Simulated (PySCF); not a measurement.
Isomers of C6H8, one GFN2-xTB conformer each. Single-point energies are computed at PBE0/pcSseg-1 (PySCF, gas phase, no added dispersion term), electronic only.

| SMILES | GFN2-xTB relative energy (kJ/mol) |
| --- | --- |
| CC=C=C=CC | 170.0 |
| C=C/C=C/C=C | 129.4 |
| C1=CCC=CC1 | 20.3 |
| C=C[C@@H]1CC1=C | 161.3 |
| C1=CCCC=C1 | 15.7 |
| CC1=CCC=C1 | 0.0 |
| C1=CC1C1CC1 | 234.0 |
| C#CC1CCC1 | 127.0 |

Conformers: `[CH2:1]=[CH:2]/[CH:3]=[CH:4]/[CH:5]=[CH2:6]` with C1–C2–C3–C4 180°, C3–C4–C5–C6 180°; `[CH2:1]=[CH:2][C@@H:3]1[CH2:4][C:5]1=[CH2:6]` with C1–C2–C3–C4 -147°; `[CH:1]1=[CH:2][CH2:3][CH2:4][CH:5]=[CH:6]1` with C1–C2–C3–C4 -31°, C2–C3–C4–C5 44°, C3–C4–C5–C6 -31°, C2–C1–C6–C5 14°; `[CH:1]1=[CH:2][CH:3]1[CH:4]1[CH2:5][CH2:6]1` with C2–C3–C4–C5 115°; `[CH:1]#[C:2][CH:3]1[CH2:4][CH2:5][CH2:6]1` with C2–C3–C4–C5 130°, C3–C4–C5–C6 -11°, C4–C5–C6–C3 11°, C2–C3–C6–C5 -130°.

Q: What does PBE0/pcSseg-1 give for the same structures?

A: 
| SMILES | PBE0/pcSseg-1 E (Eh) | PBE0/pcSseg-1 (kJ/mol) | GFN2-xTB (kJ/mol) | point group |
| --- | --- | --- | --- | --- |
| CC1=CCC=C1 | -233.10496 | 0.0 | 0.0 | Cs |
| C1=CCC=CC1 | -233.10211 | 7.5 | 20.3 | D2h |
| C1=CCCC=C1 | -233.10207 | 7.6 | 15.7 | C2 |
| C=C/C=C/C=C | -233.07413 | 81.0 | 129.4 | C2h |
| CC=C=C=CC | -233.04301 | 162.7 | 170.0 | C2h |
| C=C[C@@H]1CC1=C | -233.04151 | 166.6 | 161.3 | C1 |
| C#CC1CCC1 | -233.03615 | 180.7 | 127.0 | Cs |
| C1=CC1C1CC1 | -233.00891 | 252.2 | 234.0 | Cs |

Both levels put the same isomer lowest; measured from each level's own lowest isomer, the values differ by up to 53.7 kJ/mol (C#CC1CCC1: 127.0 against 180.7). As drawn, the highest has a three-membered ring, which the lowest lacks. Neighbours about 10 kJ/mol apart or less (CC1=CCC=C1 and C1=CCC=CC1; C1=CCC=CC1 and C1=CCCC=C1; CC=C=C=CC and C=C[C@@H]1CC1=C) can change places with a better method, another conformer or zero-point energy.

Q: Which frontier levels, dipoles and rotational constants go with these structures?

A: 
```tsv
SMILES	HOMO (eV, PBE0/pcSseg-1)	LUMO (eV)	dipole (D)	A, B, C (MHz)
CC1=CCC=C1	-6.18	-0.28	0.17	8059, 3300, 2411
C1=CCC=CC1	-6.70	0.46	0.00	5236, 4956, 2628
C1=CCCC=C1	-6.18	-0.66	0.48	5168, 5109, 2730
C=C/C=C/C=C	-6.26	-1.39	0.00	26807, 1360, 1294
CC=C=C=CC	-6.37	-1.05	0.01	20374, 1303, 1243
C=C[C@@H]1CC1=C	-7.03	-0.01	0.39	8033, 2294, 1955
C#CC1CCC1	-7.55	1.07	0.87	9250, 2446, 2179
C1=CC1C1CC1	-7.23	0.10	0.49	10751, 2334, 2110
```

Q: As an exercise, what shares would exp(−E/RT) give at 2000 K from these electronic energies alone (no entropy, no degeneracies)?

A: RT = 16.629 kJ/mol: CC1=CCC=C1 43.9 %, C1=CCC=CC1 28.0 %, C1=CCCC=C1 27.8 %, C=C/C=C/C=C 0.3 %, CC=C=C=CC under 0.1 %, C=C[C@@H]1CC1=C under 0.1 %, C#CC1CCC1 under 0.1 %, C1=CC1C1CC1 under 0.1 %.

Cost: 8 timed runs behind this (PBE0/pcSseg-1 NMR shielding; inputs of 14 atoms) took 12 to 24 s of wall time each (median 17 s), on one thread of Arm Neoverse V1 (where recorded). Some hosts were shared with other jobs, which can slow a run.
